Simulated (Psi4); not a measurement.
# CH3NaS (SMILES C[S][Na]): wB97X-D/def2-TZVP (sweep point 3)

Aim: the vertical electron affinity of CH3NaS at wB97X-D/def2-TZVP (sweep point 3), from 2 runs. 

The calculation is run with Psi4 1.11.

## (1) The system as given

CH3NaS: 6 atoms, total charge 0, spin state singlet. As SMILES, `C[S][Na]`. The shape is that of a PBE0-D4/def2-TZVP optimisation.

Bond lengths: C1–S2 1.822 Å, S2–Na3 2.478 Å, C1–H4 1.092 Å, C1–H5 1.092 Å, C1–H6 1.092 Å. Angles: C1–S2–Na3 107.5°, S2–C1–H4 108.5°, S2–C1–H5 112.2°, S2–C1–H6 112.2°, H4–C1–H5 107.6°, H4–C1–H6 107.6°, H5–C1–H6 108.6°.

## (2) A single-point energy at wB97X-D/def2-TZVP (sweep point 3)

Contents of input.inp:

```
memory 1600 MB

molecule geom {
  0 1
  C     -0.78064586     0.62682216    -0.74058367
  S     -0.31917474    -2.31000121     0.99607464
  Na     3.84615958    -2.04657339     3.12088269
  H     -2.61859349     0.55312284    -1.67599810
  H      0.65176654     0.90083244    -2.20153094
  H     -0.77951203     2.27579717     0.50115537
  units bohr
  symmetry c1
}

set {
  puream true
  scf_type pk
  dft_radial_points 99
  dft_spherical_points 590
}

result, w = energy('wb97x-d/def2-TZVP', return_wfn=True)
print_variables()
```

The run is started by

```sh
$ psi4 input.inp input.out -n 1
```

input.out:

```text
[...]
  Running in c1 symmetry.
[...]
  Nuclear repulsion =  100.027039382486564
[...]
  Multiplicity = 1
[...]
  Nalpha       = 18
  Nbeta        = 18
[...]
    Number of basis functions: 118
[...]
   @RKS iter   1:  -600.24569427144615   -4.48477e-01   5.19507e-03 ADIIS/DIIS
[...]
   @RKS iter   9:  -600.42237695801657   -5.18589e-08   3.51570e-07 DIIS
[...]
    Orbital Energies [Eh]
    ---------------------
    Doubly Occupied:
       1A    -88.907434     2A    -38.626731     3A    -10.255856
       4A     -7.941545     5A     -5.890493     6A     -5.884144
       7A     -5.883103     8A     -2.349024     9A     -1.268014
      10A     -1.267299    11A     -1.265093    12A     -0.792083
      13A     -0.636391    14A     -0.458809    15A     -0.457714
      16A     -0.369353    17A     -0.250047    18A     -0.236830
[...]
  @RKS Final Energy:  -600.42237695801657
   => Energetics <=
    Nuclear Repulsion Energy =            100.0270393824865636
    One-Electron Energy =               -1032.3548931716748029
    Two-Electron Energy =                 365.5253986723936919
    DFT Exchange-Correlation Energy =     -33.6182693703091076
    Empirical Dispersion Energy =          -0.0016524709128088
    VV10 Nonlocal Energy =                  0.0000000000000000
    Total Energy =                       -600.4223769580165708
[...]
 Multipole Moments:
 ------------------------------------------------------------------------------------
     Multipole            Electronic (a.u.)      Nuclear  (a.u.)        Total (a.u.)
 ------------------------------------------------------------------------------------
 L = 1.  Multiply by 2.5417464519 to convert [e a0] to [Debye]
 Dipole X            :          7.1801764           -4.2214471            2.9587293
 Dipole Y            :         -3.9968495            4.4087439            0.4118944
 Dipole Z            :          5.9155391           -4.5197558            1.3957832
 Magnitude           :                                                    3.2972636
[...]
```

Wall time 15 s (1 thread of AMD EPYC 9R45 (Zen 5), shared host); peak memory 0.91 GiB.

## (3) The doublet anion at the same level

Contents of ch3nas.dat:

```
memory 1.6 GB

molecule {
  -1 2
  C     -0.78064586     0.62682216    -0.74058367
  S     -0.31917474    -2.31000121     0.99607464
  Na     3.84615958    -2.04657339     3.12088269
  H     -2.61859349     0.55312284    -1.67599810
  H      0.65176654     0.90083244    -2.20153094
  H     -0.77951203     2.27579717     0.50115537
  units au
  symmetry c1
}

set globals {
  basis                def2-TZVP
  reference            uks
  puream               true
  scf_type             pk
  dft_radial_points    99
  dft_spherical_points 590
  maxiter              150
}

energy('wb97x-d')
```

The run is started by

```sh
$ psi4 -i ch3nas.dat -o ch3nas.out -n 1
```

ch3nas.out:

```text
[...]
  Running in c1 symmetry.
[...]
  Nuclear repulsion =  100.027039382486564
[...]
  Multiplicity = 2
[...]
  Nalpha       = 19
  Nbeta        = 18
[...]
    Number of basis functions: 118
[...]
   @UKS iter   1:  -599.81459564716056   -1.73785e-02   7.52523e-03 ADIIS/DIIS
[...]
   @UKS iter  13:  -600.44069341736758   -1.86370e-07   4.66118e-07 DIIS
[...]
   @S^2 Observed:                7.509750714E-01
[...]
    Orbital Energies [Eh]
    ---------------------
    Alpha Occupied:
       1A    -88.779437     2A    -38.440141     3A    -10.145210
       4A     -7.814085     5A     -5.763457     6A     -5.756142
       7A     -5.755720     8A     -2.162707     9A     -1.082033
      10A     -1.081400    11A     -1.079114    12A     -0.677424
      13A     -0.517874    14A     -0.348432    15A     -0.347865
      16A     -0.250128    17A     -0.126652    18A     -0.114266
      19A     -0.019653
    Alpha Virtual:
      20A      0.153057    21A      0.159279    22A      0.183060
      23A      0.224256    24A      0.265696    25A      0.312754
[...]
  @UKS Final Energy:  -600.44069341736758
   => Energetics <=
    Nuclear Repulsion Energy =            100.0270393824865636
    One-Electron Energy =               -1037.3629533492680821
    Two-Electron Energy =                 370.5461416972287907
    DFT Exchange-Correlation Energy =     -33.6492686769020608
    Empirical Dispersion Energy =          -0.0016524709128088
    VV10 Nonlocal Energy =                  0.0000000000000000
    Total Energy =                       -600.4406934173675836
[...]
 Multipole Moments:
 ------------------------------------------------------------------------------------
     Multipole            Electronic (a.u.)      Nuclear  (a.u.)        Total (a.u.)
 ------------------------------------------------------------------------------------
 L = 1.  Multiply by 2.5417464519 to convert [e a0] to [Debye]
 Dipole X            :          2.2080260           -4.2214471           -2.0134210
 Dipole Y            :         -3.7268652            4.4087439            0.6818787
 Dipole Z            :          3.0824488           -4.5197558           -1.4373070
 Magnitude           :                                                    2.5660620
[...]
```

Wall time 30 s (1 thread of AMD EPYC 9R45 (Zen 5), shared host); peak memory 0.92 GiB.

## (4) Results

At wB97X-D/def2-TZVP (sweep point 3):

```
                                         quantity          value
                     singlet CH3NaS: total energy  -600.42238 Eh
                    singlet CH3NaS: dipole moment         8.38 D
                      singlet CH3NaS: HOMO energy       -6.44 eV
                      singlet CH3NaS: LUMO energy       -0.31 eV
                    singlet CH3NaS: HOMO–LUMO gap        6.13 eV
                singlet CH3NaS: dispersion energy   -4.34 kJ/mol
                      doublet anion: total energy  -600.44069 Eh
doublet anion: HOMO energy (highest over α and β)       -0.53 eV
 doublet anion: LUMO energy (lowest over α and β)        4.16 eV
                 doublet anion: dispersion energy   -4.34 kJ/mol
                              doublet anion: ⟨S²⟩          0.751
vertical electron affinity (to the doublet anion)       0.498 eV
```

In words: At fixed nuclei the extra electron is bound by 0.50 eV (11.5 kcal/mol). The basis has no diffuse functions, so the error can be as large as this value.
